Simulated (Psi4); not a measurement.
**BF2 (SMILES F[B]F) at UPBE/6-311+G(d,p) (sweep point 3)**

Aim: the vertical doublet–quartet gap of BF2 at UPBE/6-311+G** (sweep point 3), from 2 runs. 

Program for the calculation: Psi4 1.11.

4 further runs of the same task are left out: 4 set aside as unsound or not needed.

**1. The molecule**

BF2 has 3 atoms, charge 0, and is taken as a doublet. As SMILES, `F[B]F`. The coordinates come from a PBE0-D4/def2-TZVP relaxation.

Bond lengths: F1–B2 1.306 Å, B2–F3 1.306 Å. Angles: F1–B2–F3 121.1°.

**2. A single-point energy at UPBE/6-311+G(d,p) (sweep point 3)**

The input, calc.in:

```
memory 1600 MB

molecule m {
  0 2
  F      0.96961847    -1.97344099     0.30235618
  B      0.52723359     0.45447913     0.34260735
  F     -1.51726111     1.39631863    -0.67009688
  units au
  symmetry c1
}

set reference uks
set puream true
set scf_type pk
set dft_radial_points 35
set dft_spherical_points 110
set maxiter 150

energy("pbe/6-311+G**")
print_variables()
```

The run is started by

```
$ psi4 calc.in calc.out -n 1
```

calc.out:

```text
[...]
  Running in c1 symmetry.
[...]
  Nuclear repulsion =   55.302284354231006
[...]
  Multiplicity = 2
[...]
  Nalpha       = 12
  Nbeta        = 11
[...]
    Number of basis functions: 66
[...]
   @UKS iter   1:  -224.32720666471167   -3.12512e-01   8.02162e-03 ADIIS/DIIS
[...]
   @UKS iter   9:  -224.40958415463984   -2.07552e-09   8.55006e-08 DIIS
[...]
   @S^2 Observed:                7.519606255E-01
[...]
    Orbital Energies [Eh]
    ---------------------
    Alpha Occupied:
       1A    -24.304427     2A    -24.304412     3A     -6.648366
       4A     -1.174473     5A     -1.149694     6A     -0.548603
       7A     -0.510462     8A     -0.465438     9A     -0.460555
      10A     -0.412359    11A     -0.396234    12A     -0.216641
    Alpha Virtual:
      13A     -0.073371    14A      0.002592    15A      0.021065
      16A      0.024162    17A      0.035430    18A      0.153073
      19A      0.168342    20A      0.204496    21A      0.206138
      22A      0.214746    23A      0.231825    24A      0.237656
      25A      0.294940    26A      0.299791    27A      0.320891
[...]
  @UKS Final Energy:  -224.40958415463984
   => Energetics <=
    Nuclear Repulsion Energy =             55.3022843542310056
    One-Electron Energy =                -420.8488989733806989
    Two-Electron Energy =                 165.8976477419458888
    DFT Exchange-Correlation Energy =     -24.7606172774360473
    Empirical Dispersion Energy =           0.0000000000000000
    VV10 Nonlocal Energy =                  0.0000000000000000
    Total Energy =                       -224.4095841546398447
[...]
 Multipole Moments:
 ------------------------------------------------------------------------------------
     Multipole            Electronic (a.u.)      Nuclear  (a.u.)        Total (a.u.)
 ------------------------------------------------------------------------------------
 L = 1.  Multiply by 2.5417464519 to convert [e a0] to [Debye]
 Dipole X            :          0.2160997           -0.1595680            0.0565317
 Dipole Y            :          0.1687971           -0.1247259            0.0440712
 Dipole Z            :         -0.0000000           -0.0000000           -0.0000000
 Magnitude           :                                                    0.0716806
[...]
```

It took 2.6 s on 1 thread of Intel Xeon Platinum 8259CL at 2.50GHz (Skylake/Cascade Lake), shared host; peak memory 0.25 GiB.

**3. The quartet at the same level**

The input, calc.dat:

```
memory 1600 MB

molecule m {
  0 4
  F      0.96961847    -1.97344099     0.30235618
  B      0.52723359     0.45447913     0.34260735
  F     -1.51726111     1.39631863    -0.67009688
  units au
  symmetry c1
}

set basis 6-311+G**
set reference uks
set puream true
set scf_type pk
set dft_radial_points 35
set dft_spherical_points 110
set maxiter 150

E, wfn = energy('pbe', return_wfn=True)
```

The run is started by

```
$ psi4 calc.dat calc.out -n 1
```

calc.out:

```text
[...]
  Running in c1 symmetry.
[...]
  Nuclear repulsion =   55.302284354231006
[...]
  Multiplicity = 4
[...]
  Nalpha       = 13
  Nbeta        = 10
[...]
    Number of basis functions: 66
[...]
   @UKS iter   1:  -224.00874225058655    5.95261e-03   5.27510e-03 DIIS/ADIIS
[...]
   @UKS iter   9:  -224.07144239691945   -3.57758e-09   1.83327e-07 DIIS
[...]
   @S^2 Observed:                3.752946601E+00
[...]
    Orbital Energies [Eh]
    ---------------------
    Alpha Occupied:
       1A    -24.412814     2A    -24.412801     3A     -6.593988
       4A     -1.263909     5A     -1.241305     6A     -0.628683
       7A     -0.581129     8A     -0.560090     9A     -0.530036
      10A     -0.526076    11A     -0.488326    12A     -0.205288
      13A     -0.086369
    Alpha Virtual:
      14A     -0.016954    15A      0.008864    16A      0.024271
      17A      0.024593    18A      0.126737    19A      0.160942
      20A      0.171149    21A      0.178460    22A      0.198262
      23A      0.210644    24A      0.213779    25A      0.269893
[...]
  @UKS Final Energy:  -224.07144239691945
   => Energetics <=
    Nuclear Repulsion Energy =             55.3022843542310056
    One-Electron Energy =                -419.1947753307397875
    Two-Electron Energy =                 164.5130407139968440
    DFT Exchange-Correlation Energy =     -24.6919921344075277
    Empirical Dispersion Energy =           0.0000000000000000
    VV10 Nonlocal Energy =                  0.0000000000000000
    Total Energy =                       -224.0714423969194513
[...]
 Multipole Moments:
 ------------------------------------------------------------------------------------
     Multipole            Electronic (a.u.)      Nuclear  (a.u.)        Total (a.u.)
 ------------------------------------------------------------------------------------
 L = 1.  Multiply by 2.5417464519 to convert [e a0] to [Debye]
 Dipole X            :         -0.4077413           -0.1595680           -0.5673093
 Dipole Y            :         -0.3187128           -0.1247259           -0.4434387
 Dipole Z            :         -0.0000000           -0.0000000           -0.0000000
 Magnitude           :                                                    0.7200540
[...]
```

Run time: 2.6 s. Hardware: 1 thread of Intel Xeon Platinum 8259CL at 2.50GHz (Skylake/Cascade Lake), shared host; peak memory 0.25 GiB.

**4. Results**

At UPBE/6-311+G** (sweep point 3):

| quantity | value |
| --- | --- |
| doublet: total energy | -224.40958 Eh |
| doublet: dipole moment | 0.18 D |
| doublet: HOMO energy (highest over α and β) | -5.90 eV |
| doublet: LUMO energy (lowest over α and β) | -3.37 eV |
| doublet: ⟨S²⟩ | 0.752 |
| quartet: total energy | -224.07144 Eh |
| quartet: dipole moment | 1.83 D |
| quartet: HOMO energy (highest over α and β) | -2.35 eV |
| quartet: ⟨S²⟩ | 3.753 |
| vertical energy of the quartet above the doublet | 9.201 eV |

What this shows: At this shape the quartet lies 9.20 eV (212 kcal/mol) above the doublet.
